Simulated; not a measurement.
**What a trial cell of HfFe₃ relaxes into**

Computed with an electronic-structure code, DFT PBE, scalar-relativistic, plane waves, PAW. Cutoff 420 eV, Γ-centred k mesh, Gaussian smearing, collinear spin, first started from parallel moments.

The start puts HfFe₃ on the BiF3 (D0_3) structure type (Fm-3m, No. 225), with Hf in place of Bi, Fe in place of F, at a guessed volume.

```yaml
crystal:
  lattice:
    - [0.00000, 3.10134, 3.10134]
    - [3.10134, 0.00000, 3.10134]
    - [3.10134, 3.10134, 0.00000]
  atoms:
    - { symbol: Hf, position: [0.00000, 0.00000, 0.00000] }
    - { symbol: Fe, position: [0.50000, 0.50000, 0.50000] }
    - { symbol: Fe, position: [0.25000, 0.25000, 0.25000] }
    - { symbol: Fe, position: [0.75000, 0.75000, 0.75000] }
```

Cell and atoms relax at zero pressure; the relaxation can't lower the symmetry of the start. After a coarse first stage the cell is made exact in the group found at 0.06 Å.

The zero of energy is the elements' standard structures at the same level; no fitted shifts are applied.

Problem. Which crystal results?

Solution. It keeps Fm-3m (No. 225). The result has the BiF3 (D0_3) structure. Conventional cell: a = 6.006 Å. Hf is coordinated by 8 Fe at 2.60 Å and 6 Fe at 3.00 Å; around Fe on Wyckoff site b (1 atom of the primitive cell) lie 8 Fe at 2.60 Å and 6 Hf at 3.00 Å; around Fe on Wyckoff site c (2 atoms of the primitive cell) lie 4 Fe at 2.60 Å, 4 Hf at 2.60 Å and 6 Fe at 3.00 Å.

```cif
data_structure
_symmetry_space_group_name_H-M 'Fm-3m'
_symmetry_Int_Tables_number 225
_cell_length_a 6.0064
_cell_length_b 6.0064
_cell_length_c 6.0064
_cell_angle_alpha 90.000
_cell_angle_beta 90.000
_cell_angle_gamma 90.000
_cell_volume 216.69
loop_
_atom_site_label
_atom_site_type_symbol
_atom_site_symmetry_multiplicity
_atom_site_Wyckoff_symbol
_atom_site_fract_x
_atom_site_fract_y
_atom_site_fract_z
_atom_site_occupancy
Hf1 Hf 4 a 0.00000 0.00000 0.00000 1
Fe1 Fe 4 b 0.50000 0.00000 0.00000 1
Fe2 Fe 8 c 0.25000 0.75000 0.75000 1
```

Problem. What are its volume, energy, gap and moment?

Solution. The volume per atom is 13.54 Å³, the density is 10.61 g/cm³ and the energy over the elements is -0.08 eV/atom. The gap on the 14×14×14 mesh is 0 eV (a metal), the net moment per atom is 1.34 μB and the largest site moment is 2.55 μB.

The final run used a 14×14×14 mesh on its 4-atom cell and 0.10 eV smearing. The k mesh leaves about 4 meV/atom of noise in metals. Spin–orbit coupling is left out. A structure relaxed within its symmetry needn't be a true minimum.

Cost: 3 runs of about 4.4 core-minutes in all, on Intel Xeon Platinum 8259CL (Skylake/Cascade Lake) (shared hosts).